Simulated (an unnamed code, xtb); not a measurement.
PBE against CCSD(T) for CH3, multiplicity 2. Each level is taken at its own relaxed geometries (xtb for GFN-FF, GFN1-xTB, GFN2-xTB; the unnamed code for the rest; where no basis is named, def2-TZVP; correlated levels with the program's default frozen cores; DFT functionals carry a dispersion term only where D3 is named).

The structure compared is the lowest at CCSD(T) among those that both levels reach and that pass the checks made (modes over 15 cm⁻¹, clear bonding, no singlet with degenerate open orbitals and, where defined, T1 under 0.022 for singlets or 0.03 for open shells and <S²> within 0.1 of the pure value). Its geometry at PBE:

```xyz
4

C      0.0000     0.0000     0.0000
H     -0.5435     0.0000     0.9413
H     -0.5435     0.0000    -0.9413
H      1.0870     0.0000     0.0000
```
Charge 0, spin multiplicity 2.

| quantity | GFN-FF | GFN1-xTB | GFN2-xTB | PBE | CAM-B3LYP | MP2 | CCSD(T) |
|---|---|---|---|---|---|---|---|
| mean C–H bond (Å) | 1.066 | 1.073 | 1.067 | 1.087 | 1.078 | 1.076 | ___ |
| highest mode (cm⁻¹) | - | 3254 | 3245 | 3232 | 3309 | 3366 | ___ |
| harmonic zero-point energy (kcal/mol) | - | 18.10 | 18.35 | 18.24 | 18.77 | 18.98 | ___ |

Q: Estimate the withheld CCSD(T) values from the levels shown.

A: 
- mean C–H bond (Å), CCSD(T): 1.081
- highest mode (cm⁻¹), CCSD(T): 3298
- harmonic zero-point energy (kcal/mol), CCSD(T): 18.65

PBE − CCSD(T): mean C–H bond (Å) +0.006; highest mode (cm⁻¹) -66; harmonic zero-point energy (kcal/mol) -0.41.

A dash: that level gave no like point that passes the checks, or, for GFN-FF, its modes and saddle points are not compared.

The ab initio and DFT runs are unrestricted. Only some starts were tried; other isomers or loose complexes may lie lower. Modes are matched by rank, not by symmetry. 

CCSD(T) is a level with limits of its own, so these are differences from it and not errors. Differences are taken before rounding.
Like structures have the same bonds, angles within 12° and torsions within 30°; open shells and d-metal species must also agree within 0.045 Å and 12 % in the top mode, and such a diatomic may not be both longer by over 0.015 Å and stiffer by over 3 % at one level, to screen out the grossest mismatches of electronic state.
GFN-FF: GFN-FF is a force field without electrons.
GFN1-xTB, GFN2-xTB: This xTB method has no spin polarisation; the multiplicity only sets the occupations.
GFN-FF builds its bonding topology from the geometry at which each relaxation starts.
Bonds are judged by distance (1.2 times the sum of covalent radii, 1.32 for bridging hydrogen, 1.5 where pieces are held stiffly; atoms across a flat four-ring of two O, N, S or halogen bridges, and doubly bridged s-block atoms, are not joined).
